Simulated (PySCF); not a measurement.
Gas-phase reaction: 2 H3SiCCH + C4H8 (1-butene) + 4 CH3SiH2 ⇌ 6 vinylsilane

Computed with PySCF and rigid-rotor harmonic-oscillator thermochemistry at 1 bar. S°(298 K) at PBE0/def2-TZVP differs from the NASA 1993 table for C4H8 (1-butene) (-15 J/mol/K); whether the harmonic model or the table's entry is off was not settled. † marks an energy on the PBE0/def2-TZVP geometry and frequencies; other levels use their own. MP2 freezes the core. Open shells (unrestricted): CH3SiH2 (multiplicity 2); the rest are closed-shell singlets. CH3SiH2: computed as isolated molecules; such fragments, hydroxides, amides, oligomers or adducts are transient or little studied in the gas. MP2 isn't extrapolated to the basis-set limit; its ΔH°(298 K) is -419.6 kJ in def2-SVP and -439.4 kJ in def2-TZVPP. The harmonic model lacks anharmonicity and excited electronic states, which grow with temperature; levels with a mode under 35 cm⁻¹ are left out. Internal rotation in C4H8 (1-butene), CH3SiH2, vinylsilane is treated as a harmonic vibration of one conformer, which makes the entropy rough.

ΔH° and ΔS° at 298 K: BLYP/def2-TZVP† -459 kJ, -183 J/K; HF/def2-TZVP† -361 kJ, -183 J/K; M06-2X/def2-TZVP† -440 kJ, -183 J/K; MP2/def2-SVP† -420 kJ, -183 J/K; PBE/def2-SVP -447 kJ, -180 J/K.

Task: With the heat capacities included, give log10 K (1 bar) at 800, 1200, 1400, 1600, 2000 K from BLYP/def2-TZVP†, HF/def2-TZVP†, M06-2X/def2-TZVP†, MP2/def2-SVP†, PBE/def2-SVP.

Result: 
| T (K) | BLYP/def2-TZVP† | HF/def2-TZVP† | M06-2X/def2-TZVP† | MP2/def2-SVP† | PBE/def2-SVP |
|---|---|---|---|---|---|
| 800 | 20.4 | 13.9 | 19.1 | 17.8 | 19.8 |
| 1200 | 10.5 | 6.2 | 9.7 | 8.8 | 10.2 |
| 1400 | 7.7 | 4.0 | 7.0 | 6.2 | 7.5 |
| 1600 | 5.7 | 2.4 | 5.0 | 4.4 | 5.5 |
| 2000 | 2.8 | 0.2 | 2.3 | 1.8 | 2.8 |
